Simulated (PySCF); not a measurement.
C₃H₄O₂, SMILES O=C1CCO1, point group Cs.

Level: BLYP/def2-SVP in PySCF (density fitting, grid level 2); geometry and Hessian at that level, cubic constants and property derivatives from steps of ±0.6 along each species' dimensionless normal coordinates, second-order vibrational perturbation theory. The parent has the commonest isotopes.

Equilibrium geometry (Å):

```csv
atom,x,y,z
O1,2.1668,-1.0067,0.0160
C2,1.0332,-0.6134,0.0183
C3,0.2782,0.7282,-0.1125
C4,-0.9780,-0.1568,0.0526
O5,-0.1291,-1.3647,0.1625
H6,0.4908,1.4479,0.7012
H7,0.4101,1.2278,-1.0915
H8,-1.6494,-0.2297,-0.8251
H9,-1.5683,-0.0085,0.9777
```

An isotope shift is δ(isotopologue) − δ(parent), that is, the negative of the change in the averaged GIAO shielding; n counts bonds from the nearest label (0: the labelled atom itself). These are computed values; those of heavy atoms are rounded to 5 ppb, about the numerical noise.

Q: What isotope shifts arise with ¹³C at 2?

A: 
```tsv
nucleus	n	0 K (ppb)	298.15 K (ppb)
C2	0	-40	-40
O1	1	-230	-210
C3	1	-25	-25
O5	1	-175	-160
C4	2	-5	-5
H6	2	-1	-1
H7	2	-1	-1
H8	3	-1	-1
H9	3	-1	-1
```

A mode lies under 250 cm⁻¹, where this perturbation treatment is rough.

The PySCF run behind this (9 atoms in its input) took 12 min of wall time on one thread of Arm Neoverse V2, with a peak memory of 0.57 GiB. The host was shared with other jobs, which can slow a run.
